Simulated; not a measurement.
System: CH8N3Si (charge 0, doublet). It need not be the lowest isomer of its formula. SMILES: N[Si](N)([CH2])N
Geometry from a B3LYP-D3(BJ)/def2-TZVP optimisation:
```xyz
13

Si     0.0083    -0.0146    -0.0043
C      1.7198    -0.5763    -0.4047
N     -0.3969    -0.8184     1.4653
N     -0.8902    -0.2378    -1.4579
N     -0.2670     1.6435     0.3715
H      2.4306    -0.8822     0.3559
H      2.1332    -0.5320    -1.4069
H     -1.2755    -0.6303     1.9229
H     -0.0984    -1.7673     1.6249
H     -1.8547     0.0515    -1.5098
H     -0.7175    -1.0385    -2.0446
H      0.0492     2.0144     1.2534
H     -0.2231     2.3349    -0.3602
```
Charge 0, spin multiplicity 2.


Property: enthalpy of formation at 298 K (from the atomisation energy, B3LYP-D3(BJ)/def2-TZVP harmonic zero-point and thermal terms from the program, and the atoms' enthalpies of formation in the G2/97 table, which holds older values for B and Si; no spin-orbit terms, and no core term in the frozen-core levels), in kJ/mol. Correlated levels leave the core frozen unless marked. Open shells are spin-unrestricted. No spin-orbit coupling. No relativistic terms. The coupled-cluster limit lacks core correlation, which all-electron functionals hold. CBS marks a two-point X^-3 extrapolation of the correlation energy; Hartree-Fock from the larger set.

```csv
level,program,enthalpy of formation at 298 K (kJ/mol)
PBE-D4/def2-TZVPD,unnamed code + dftd4,-204.7
revPBE-D3(BJ)/def2-TZVPD,unnamed code + dftd3,-76.1
revPBE/def2-TZVPD,unnamed code,-8.6
B2PLYP-D4/def2-TZVPD,unnamed code + dftd4,-79.8
```

Problem. What does CCSD(T)/CBS(cc-pV(T+d)Z,cc-pV(Q+d)Z) give?

Solution. -126.4 kJ/mol
